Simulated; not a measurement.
A made-up structure of C2H4OS, singlet:

```
8
angstrom
C 0.1300 0.7344 -0.4516
C -0.3368 -0.4400 0.3396
O 0.4961 -0.8864 1.3623
S 0.3797 -2.0413 0.0926
H -0.0463 1.6521 0.1178
H 0.9125 -3.1012 -0.5726
H 1.1949 0.6446 -0.6657
H -1.3960 -0.4697 0.5961
```

It is relaxed with PBE-D4/def2-SVP and then PBE0-D4/def2-TZVP. Atoms count as bonded within 1.22 times the sum of their covalent radii (H–H: 0.88 Å). The end point is not checked to be a true minimum.

Task: Does its bonding change? (A judgement: the text doesn't fix the answer.)

Result: The calculation gives: Yes. Formed: none; broken: C2–S4.

Where it ends: The first stage lowers the energy by 5.15 eV in 14 steps. It ends as C₂H₄OS (C=COS):
C1  (0.295, 0.961, -0.078)
C2  (-0.114, -0.243, 0.281)
O3  (0.781, -1.204, 0.674)
S4  (0.222, -2.760, 0.692)
H5  (-0.436, 1.712, -0.343)
H6  (0.395, -3.041, -0.618)
H7  (1.345, 1.221, -0.101)
H8  (-1.155, -0.552, 0.312)
(Å)

For scale, one of the runs: PBE0-D4/def2-TZVP relaxation, 154 basis functions, launched by `dft run in.yaml --threads 2 --pin off --events-out ev --progress --plain --max-ram 4352MiB`. The run took about 24 s on 2 CPU threads of an Arm Neoverse V2 (shared host).
